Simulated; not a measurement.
# C5H11O radical: energies up the ladder, part 2 of 2

Aim: energies up the ladder, for C5H11O radical, with the cost of each level. Spin multiplicity 2.

Gaussian bases.

### 9 Single point, wB97M-V/def2-TZVPPD

Input file input.yaml:

```yaml
crystal:
  periodic: [false, false, false]
  atoms:
    - { symbol: C, position_ang: [3.15937641, 0.42001948, 0.19739355] }
    - { symbol: C, position_ang: [1.90746946, -0.43716606, 0.13626522] }
    - { symbol: C, position_ang: [0.63173664, 0.38241234, 0.03235507] }
    - { symbol: C, position_ang: [-0.62607028, -0.46678318, -0.02901472] }
    - { symbol: C, position_ang: [-1.88709149, 0.37156072, -0.13031649] }
    - { symbol: O, position_ang: [-3.05944604, -0.30461098, -0.19337731] }
    - { symbol: H, position_ang: [3.25373486, 1.04421336, -0.69576561] }
    - { symbol: H, position_ang: [4.06166232, -0.19110671, 0.2715443] }
    - { symbol: H, position_ang: [3.13830317, 1.08729178, 1.06374071] }
    - { symbol: H, position_ang: [1.96712233, -1.11828913, -0.72030302] }
    - { symbol: H, position_ang: [1.85247071, -1.07530691, 1.02562215] }
    - { symbol: H, position_ang: [0.57225675, 1.06573115, 0.88959181] }
    - { symbol: H, position_ang: [0.68672687, 1.02248316, -0.85793995] }
    - { symbol: H, position_ang: [-0.5845569, -1.14214324, -0.8900917] }
    - { symbol: H, position_ang: [-0.69769539, -1.10004193, 0.86162623] }
    - { symbol: H, position_ang: [-1.85179294, 1.04516354, -1.01151683] }
    - { symbol: H, position_ang: [-1.96206647, 1.09100261, 0.71076658] }
magnetization:
  spin_polarized: true
  initial_magnetization: 1
basis:
  gaussian: { orbitals: def2-TZVPPD.json }
hamiltonian:
  xc: { name: wB97M-V }
```

On the command line:

```bash
$ dft run input.yaml --threads 8 --pin off --max-ram 22528MiB --backend cpu --events-out ev --progress --plain --runs-dir out
```

Log (excerpt; [...] marks lines left out):

```text
Warning: RAYON_NUM_THREADS=8 ignored (pool sized by the plan → 8); use --threads N
[...]
Functional definition: wB97M-V
[...]
  gx(w, u) = 1 - cx + cx01*u + cx10*w
  gss(w, u) = css00 + css04*u^4 + css10*w + css20*w^2 + css43*w^4*u^3
  gos(w, u) = cos00 + cos10*w + (cos20 + cos21*u)*w^2 + (cos60 + cos61*u)*w^6
[...]
      + integral(e_c_pw_mod_opposite_spin*gos(b97_w_opposite, b97_u_opposite)) + vv10(b, c)
1703 factors; their error is unknown
573 factors; integrals over basis functions are off by at most 2.3e-5 eV
[...]
mean field -7408.96537453 eV, -272.2744555369 hartree, gradient 1.1e-5 eV, S^2 0.753976; 2 other end points of the search recorded, 0 dependent functions left out
reference -7408.96545206 eV, -272.2744583860 hartree; 25, 24 occupied and 387, 388 virtual orbitals, 1703 factors
Total energy: -7408.96545206 eV, -272.2744583860 hartree
```

Wall time 1.7 min (8 threads of Intel Xeon at 2.50GHz (Skylake/Cascade Lake), shared host); peak memory 3.5 GiB.

### 10 Single point, B2PLYP/def2-TZVPPD

input.yaml: that of step 9 with these lines changed.

```diff
@@ -26,2 +26,2 @@
 hamiltonian:
-  xc: { name: wB97M-V }
+  xc: { name: B2PLYP }
```

On the command line:

```bash
$ dft run input.yaml --threads 8 --pin off --max-ram 22528MiB --backend cpu --events-out ev --progress --plain --runs-dir out
```

Log (excerpt; [...] marks lines left out):

```text
Warning: RAYON_NUM_THREADS=8 ignored (pool sized by the plan → 8); use --threads N
[...]
Functional definition: B2PLYP
[...]
2355 factors; integrals over basis functions are off by at most 1.0e-3 eV
[...]
mean field -7396.70962269 eV, -271.8240649639 hartree, gradient 5.2e-6 eV, S^2 0.756685; 2 other end points of the search recorded, 0 dependent functions left out
6 core orbitals not correlated: weight in the atoms' cores, before any rotation towards them, 1.000 or more for the frozen orbitals, at most 0.000 for the correlated occupied ones
reference -7396.70984467 eV, -271.8240731217 hartree; 19, 18 occupied and 387, 388 virtual orbitals, 2355 factors
second order -35.07228449 eV of doubles, -0.00000000 eV of singles
Total energy: -7406.17936149 eV, -272.1720714459 hartree
```

It took 75 s on 8 threads of Intel Xeon at 2.50GHz (Skylake/Cascade Lake), shared host; peak memory 2.7 GiB.

### 11 Single point, PBE0-D4/def2-TZVPPD

input.yaml: that of step 10 with these lines changed.

```diff
@@ -26,2 +26,3 @@
 hamiltonian:
-  xc: { name: B2PLYP }
+  xc: pbe0
+  dispersion: d4
```

On the command line:

```bash
$ dft run input.yaml --threads 8 --pin off --max-ram 22528MiB --backend cpu --events-out ev --progress --plain --runs-dir out
```

Log (excerpt; [...] marks lines left out):

```text
Warning: RAYON_NUM_THREADS=8 ignored (pool sized by the plan → 8); use --threads N
[...]
[... 1 set-up line as earlier in the session ...]
[...]
1703 factors; their error is unknown
[...]
mean field -7403.97851181 eV, -272.0911917123 hartree, gradient 1.0e-5 eV, S^2 0.754575; 2 other end points of the search recorded, 0 dependent functions left out
reference -7403.97856021 eV, -272.0911934909 hartree; 25, 24 occupied and 387, 388 virtual orbitals, 1703 factors
Total energy: -7404.22706238 eV, -272.1003257770 hartree
```

It took 42 s on 8 threads of Intel Xeon at 2.50GHz (Skylake/Cascade Lake), shared host; peak memory 2.6 GiB.

### 12 Single point, LDA/def2-TZVPPD

input.yaml: that of step 11 with these lines changed.

```diff
@@ -26,3 +26,2 @@
 hamiltonian:
-  xc: pbe0
-  dispersion: d4
+  xc: lda
```

On the command line:

```bash
$ dft run input.yaml --threads 8 --pin off --max-ram 22528MiB --backend cpu --events-out ev --progress --plain --runs-dir out
```

Log (excerpt; [...] marks lines left out):

```text
Warning: RAYON_NUM_THREADS=8 ignored (pool sized by the plan → 8); use --threads N
[...]
Functional definition: SPW92
[...]
1703 factors; their error is unknown
[...]
mean field -7346.85505942 eV, -269.9919435564 hartree, gradient 6.7e-6 eV, S^2 0.752214; 3 other end points of the search recorded, 0 dependent functions left out
reference -7346.85512167 eV, -269.9919458442 hartree; 25, 24 occupied and 387, 388 virtual orbitals, 1703 factors
Total energy: -7346.85512167 eV, -269.9919458442 hartree
```

Wall time 14 s (8 threads of Intel Xeon at 2.50GHz (Skylake/Cascade Lake), shared host); peak memory 0.87 GiB.

### 13 Single point, PBE0-D4/def2-SVPD

input.yaml: that of step 12 with these lines changed.

```diff
@@ -24,4 +24,5 @@
 basis:
-  gaussian: { orbitals: def2-TZVPPD.json }
+  gaussian: { orbitals: def2-SVPD }
 hamiltonian:
-  xc: lda
+  xc: pbe0
+  dispersion: d4
```

On the command line:

```bash
$ dft run input.yaml --threads 8 --pin off --max-ram 22528MiB --backend cpu --events-out ev --progress --plain --runs-dir out
```

Log (excerpt; [...] marks lines left out):

```text
Warning: RAYON_NUM_THREADS=8 ignored (pool sized by the plan → 8); use --threads N
[...]
[... 1 set-up line as earlier in the session ...]
[...]
1734 factors; their error is unknown
[...]
mean field -7396.20449083 eV, -271.8055017106 hartree, gradient 1.1e-5 eV, S^2 0.754365; 2 other end points of the search recorded, 0 dependent functions left out
reference -7396.20453319 eV, -271.8055032674 hartree; 25, 24 occupied and 186, 187 virtual orbitals, 1734 factors
Total energy: -7396.45303536 eV, -271.8146355535 hartree
```

Wall time 18 s (8 threads of Intel Xeon at 2.50GHz (Skylake/Cascade Lake), shared host); peak memory 1.1 GiB.

### 14 Single point, PBE-D4/def2-SVPD

input.yaml: that of step 13 with these lines changed.

```diff
@@ -26,3 +26,3 @@
 hamiltonian:
-  xc: pbe0
+  xc: pbe
   dispersion: d4
```

On the command line:

```bash
$ dft run input.yaml --threads 8 --pin off --max-ram 22528MiB --backend cpu --events-out ev --progress --plain --runs-dir out
```

Log (excerpt; [...] marks lines left out):

```text
Warning: RAYON_NUM_THREADS=8 ignored (pool sized by the plan → 8); use --threads N
[...]
[... 1 set-up line as earlier in the session ...]
[...]
1734 factors; their error is unknown
[...]
mean field -7395.10319805 eV, -271.7650299472 hartree, gradient 3.6e-6 eV, S^2 0.752577; 3 other end points of the search recorded, 0 dependent functions left out
reference -7395.10325501 eV, -271.7650320407 hartree; 25, 24 occupied and 186, 187 virtual orbitals, 1734 factors
Total energy: -7395.39995662 eV, -271.7759356235 hartree
```

Run time: 11 s. Hardware: 8 threads of Intel Xeon at 2.50GHz (Skylake/Cascade Lake), shared host; peak memory 0.68 GiB.

### 15 The anion of multiplicity 1 at the same geometry, PBE0-D4/def2-TZVPPD

input.yaml: that of step 14 with these lines changed.

```diff
@@ -20,9 +20,7 @@
     - { symbol: H, position_ang: [-1.96206647, 1.09100261, 0.71076658] }
-magnetization:
-  spin_polarized: true
-  initial_magnetization: 1
+total_charge: -1
 basis:
-  gaussian: { orbitals: def2-SVPD }
+  gaussian: { orbitals: def2-TZVPPD.json }
 hamiltonian:
-  xc: pbe
+  xc: pbe0
   dispersion: d4
```

On the command line:

```bash
$ dft run input.yaml --threads 8 --pin off --max-ram 22528MiB --backend cpu --events-out ev --progress --plain --runs-dir out
```

Log (excerpt; [...] marks lines left out):

```text
Warning: RAYON_NUM_THREADS=8 ignored (pool sized by the plan → 8); use --threads N
[...]
[... 1 set-up line as earlier in the session ...]
[...]
1703 factors; their error is unknown
[...]
mean field -7405.30051969 eV, -272.1397746057 hartree, gradient 2.6e-5 eV, S^2 0.000000; 0 other end points of the search recorded, 0 dependent functions left out
reference -7405.30056697 eV, -272.1397763432 hartree; 25, 25 occupied and 387, 387 virtual orbitals, 1703 factors
Total energy: -7405.58720667 eV, -272.1503101578 hartree
```

Run time: 8.4 s. Hardware: 8 threads of Intel Xeon at 2.50GHz (Skylake/Cascade Lake), shared host; peak memory 1.1 GiB.

### 16 The anion of multiplicity 1 at the same geometry, PBE-D4/def2-TZVPPD

input.yaml: that of step 15 with these lines changed.

```diff
@@ -24,3 +24,3 @@
 hamiltonian:
-  xc: pbe0
+  xc: pbe
   dispersion: d4
```

On the command line:

```bash
$ dft run input.yaml --threads 8 --pin off --max-ram 22528MiB --backend cpu --events-out ev --progress --plain --runs-dir out
```

Log (excerpt; [...] marks lines left out):

```text
Warning: RAYON_NUM_THREADS=8 ignored (pool sized by the plan → 8); use --threads N
[...]
[... 1 set-up line as earlier in the session ...]
[...]
1703 factors; their error is unknown
[...]
mean field -7404.47251792 eV, -272.1093461017 hartree, gradient 4.2e-5 eV, S^2 0.000000; 3 other end points of the search recorded, 0 dependent functions left out
reference -7404.47258261 eV, -272.1093484791 hartree; 25, 25 occupied and 387, 387 virtual orbitals, 1703 factors
Total energy: -7404.81477236 eV, -272.1219237205 hartree
```

Wall time 11 s (8 threads of Intel Xeon at 2.50GHz (Skylake/Cascade Lake), shared host); peak memory 0.89 GiB.

### 17 The anion of multiplicity 1 at the same geometry, r2SCAN-D4/def2-TZVPPD

input.yaml: that of step 16 with these lines changed.

```diff
@@ -24,3 +24,3 @@
 hamiltonian:
-  xc: pbe
+  xc: r2scan
   dispersion: d4
```

On the command line:

```bash
$ dft run input.yaml --threads 8 --pin off --max-ram 22528MiB --backend cpu --events-out ev --progress --plain --runs-dir out
```

Log (excerpt; [...] marks lines left out):

```text
Warning: RAYON_NUM_THREADS=8 ignored (pool sized by the plan → 8); use --threads N
[...]
[... 1 set-up line as earlier in the session ...]
[...]
1703 factors; their error is unknown
[...]
mean field -7409.74864090 eV, -272.3032400451 hartree, gradient 3.4e-5 eV, S^2 0.000000; 1 other end points of the search recorded, 0 dependent functions left out
reference -7409.74866174 eV, -272.3032408111 hartree; 25, 25 occupied and 387, 387 virtual orbitals, 1703 factors
Total energy: -7409.84131849 eV, -272.3066458838 hartree
```

Wall time 12 s (8 threads of Intel Xeon at 2.50GHz (Skylake/Cascade Lake), shared host); peak memory 0.77 GiB.

### 18 The anion of multiplicity 1 at the same geometry, B3LYP-D4/def2-TZVPPD

input.yaml: that of step 17 with these lines changed.

```diff
@@ -24,3 +24,3 @@
 hamiltonian:
-  xc: r2scan
+  xc: { name: B3LYP }
   dispersion: d4
```

On the command line:

```bash
$ dft run input.yaml --threads 8 --pin off --max-ram 22528MiB --backend cpu --events-out ev --progress --plain --runs-dir out
```

Log (excerpt; [...] marks lines left out):

```text
Warning: RAYON_NUM_THREADS=8 ignored (pool sized by the plan → 8); use --threads N
[...]
[... 1 set-up line as earlier in the session ...]
[...]
1703 factors; their error is unknown
[...]
mean field -7414.60956610 eV, -272.4818757511 hartree, gradient 2.7e-5 eV, S^2 0.000000; 0 other end points of the search recorded, 0 dependent functions left out
reference -7414.60990622 eV, -272.4818882503 hartree; 25, 25 occupied and 387, 387 virtual orbitals, 1703 factors
Total energy: -7415.14825527 eV, -272.5016722132 hartree
```

Wall time 8.6 s (8 threads of Intel Xeon at 2.50GHz (Skylake/Cascade Lake), shared host); peak memory 1.1 GiB.

### 19 The anion of multiplicity 1 at the same geometry, wB97M-V/def2-TZVPPD

input.yaml: that of step 18 with these lines changed.

```diff
@@ -24,3 +24,2 @@
 hamiltonian:
-  xc: { name: B3LYP }
-  dispersion: d4
+  xc: { name: wB97M-V }
```

On the command line:

```bash
$ dft run input.yaml --threads 8 --pin off --max-ram 22528MiB --backend cpu --events-out ev --progress --plain --runs-dir out
```

Log (excerpt; [...] marks lines left out):

```text
Warning: RAYON_NUM_THREADS=8 ignored (pool sized by the plan → 8); use --threads N
[...]
[... 1 set-up line as earlier in the session ...]
[...]
  gx(w, u) = 1 - cx + cx01*u + cx10*w
  gss(w, u) = css00 + css04*u^4 + css10*w + css20*w^2 + css43*w^4*u^3
  gos(w, u) = cos00 + cos10*w + (cos20 + cos21*u)*w^2 + (cos60 + cos61*u)*w^6
[...]
      + integral(e_c_pw_mod_opposite_spin*gos(b97_w_opposite, b97_u_opposite)) + vv10(b, c)
1703 factors; their error is unknown
573 factors; integrals over basis functions are off by at most 2.3e-5 eV
[...]
mean field -7410.40277826 eV, -272.3272791498 hartree, gradient 5.9e-5 eV, S^2 0.000000; 0 other end points of the search recorded, 0 dependent functions left out
reference -7410.40285444 eV, -272.3272819493 hartree; 25, 25 occupied and 387, 387 virtual orbitals, 1703 factors
Total energy: -7410.40285444 eV, -272.3272819493 hartree
```

Wall time 20 s (8 threads of Intel Xeon at 2.50GHz (Skylake/Cascade Lake), shared host); peak memory 1.6 GiB.

### 20 The anion of multiplicity 1 at the same geometry, B2PLYP/def2-TZVPPD

input.yaml: that of step 19 with these lines changed.

```diff
@@ -24,2 +24,2 @@
 hamiltonian:
-  xc: { name: wB97M-V }
+  xc: { name: B2PLYP }
```

On the command line:

```bash
$ dft run input.yaml --threads 8 --pin off --max-ram 22528MiB --backend cpu --events-out ev --progress --plain --runs-dir out
```

Log (excerpt; [...] marks lines left out):

```text
Warning: RAYON_NUM_THREADS=8 ignored (pool sized by the plan → 8); use --threads N
[...]
[... 1 set-up line as earlier in the session ...]
[...]
2355 factors; integrals over basis functions are off by at most 1.0e-3 eV
[...]
mean field -7397.48427924 eV, -271.8525330671 hartree, gradient 2.3e-6 eV, S^2 0.000000; 1 other end points of the search recorded, 0 dependent functions left out
6 core orbitals not correlated: weight in the atoms' cores, before any rotation towards them, 1.000 or more for the frozen orbitals, at most 0.000 for the correlated occupied ones
reference -7397.48449726 eV, -271.8525410792 hartree; 19, 19 occupied and 387, 387 virtual orbitals, 2355 factors
second order -37.77829584 eV of doubles, -0.00000000 eV of singles
Total energy: -7407.68463714 eV, -272.2273893058 hartree
```

Run time: 32 s. Hardware: 8 threads of Intel Xeon at 2.50GHz (Skylake/Cascade Lake), shared host; peak memory 2.3 GiB.

### 21 Geometries side by side

```csv
level,C1–C2 (Å),C2–C3 (Å),C3–C4 (Å),rotational constants (MHz),dipole (D),highest frequency (cm⁻¹),CPU time
PBE0-D4/def2-TZVPD,1.5185,1.5199,1.5189,"16577, 1177.2, 1137.3",2.23,-,29 min
PBE0-D4/def2-SVPD,1.5205,1.5228,1.5217,"16518, 1170.9, 1131.5",2.30,3140,12 min
```

Constants are for the commonest isotopes at the equilibrium geometry; times are CPU times of the relaxations.

### 22 Vertical electron affinity

```csv
level,vertical electron affinity (eV),from B2PLYP/def2-TZVPPD (eV),CPU time of both
PBE0-D4/def2-TZVPPD,1.360,-0.145,5.9 min
PBE-D4/def2-TZVPPD,1.581,+0.076,4.5 min
r2SCAN-D4/def2-TZVPPD,1.351,-0.154,7.7 min
B3LYP-D4/def2-TZVPPD,1.550,+0.045,5.8 min
wB97M-V/def2-TZVPPD,1.437,-0.068,15 min
B2PLYP/def2-TZVPPD,1.505,-0.000,13 min
```

### 23 What came out

The summary covers parts 1 to 2.

```
                                      quantity            value
                    C1–C2 at PBE0-D4/def2-SVPD          1.521 Å
                    C2–C3 at PBE0-D4/def2-SVPD          1.523 Å
                    C3–C4 at PBE0-D4/def2-SVPD          1.522 Å
              frequencies at PBE0-D4/def2-SVPD  53 to 3140 cm⁻¹
vertical electron affinity, B2PLYP/def2-TZVPPD         1.505 eV
```

What this shows: The C1–C2 distance spreads over 0.002 Å, from PBE0-D4/def2-TZVPD (shortest) to PBE0-D4/def2-SVPD. No mode is imaginary, so the geometry is a minimum. For the vertical electron affinity, B3LYP-D4/def2-TZVPPD comes nearest to B2PLYP/def2-TZVPPD (+0.04 eV) and r2SCAN-D4/def2-TZVPPD is farthest (-0.15 eV).
